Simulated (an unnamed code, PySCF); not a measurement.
Wanted: the gas-phase enthalpy of formation of C=C(F)CC=O [3-fluorobut-3-enal] at 298 K. Reaction (SMILES): C=C(F)CC=O [3-fluorobut-3-enal] + 4 C (CH4) → C=C (C2H4) [ethene] + C=O (CH2O) + 2 CC (C2H6) + CF (CH3F) [fluoromethane]; bond separation energy.

Structures are relaxed separately at B3LYP-D3(BJ)/def2-TZVP in the unnamed code, one conformer each, not searched for the lowest. Valence correlation only, unless marked. Open shells are spin-unrestricted. No spin-orbit coupling. Non-relativistic. CBS(X,Y): correlation extrapolated as X^-3; Hartree-Fock from the larger set. The bracket is a focal-point correction in the basis named. Thermal terms are rigid-rotor harmonic-oscillator values from B3LYP-D3(BJ) frequencies (unnamed code or PySCF) at 298.15 K and 1 atm. 1 Eh = 627.5095 kcal/mol. PBE is always shown; the other two functionals were drawn at random. The atomisation route leaves out scalar relativity and anharmonic zero-point terms, the atoms' spin-orbit terms, and in the frozen-core level the core correlation. Atomic data: G2/97 table in ASE.

Tabulated enthalpies of formation of the partners: C (CH4) -17.8 kcal/mol, ATcT 1.112; C=C (C2H4) 12.6 kcal/mol, ATcT 1.112; C=O (CH2O) -26.1 kcal/mol, ATcT 1.112; CC (C2H6) -20.0 kcal/mol, ATcT 1.112; CF (CH3F) -56.5 kcal/mol, ATcT 1.112.

```tsv
level	computed ΔH of the reaction (kcal/mol)	ΔHf by atomisation and measured atoms (kcal/mol)
PBE/def2-TZVPD (unnamed code)	29.6	-103.7
wB97M-V/def2-TZVPD (unnamed code)	28.4	-68.9
wB97X-V/def2-TZVPD (unnamed code)	27.8	-66.8
RI-MP2/CBS(cc-pVTZ,cc-pVQZ)+[CCSD(T)-MP2]/cc-pVTZ (unnamed code)	27.2	-65.2
```

Task: Derive ΔHf from the reaction at each level, and compare how far the levels part by the two routes.

Result: 
The partners sum to -38.8 kcal/mol (products minus other reactants), so ΔHf = (-38.8 - ΔH):
- PBE/def2-TZVPD: -68.4
- wB97M-V/def2-TZVPD: -67.2
- wB97X-V/def2-TZVPD: -66.6
- RI-MP2/CBS(cc-pVTZ,cc-pVQZ)+[CCSD(T)-MP2]/cc-pVTZ: -66.0
All levels span 2.4 kcal/mol by the reaction and 38.5 by atomisation; without PBE they span 1.2 and 3.7. The target has no sound value in the tables used.
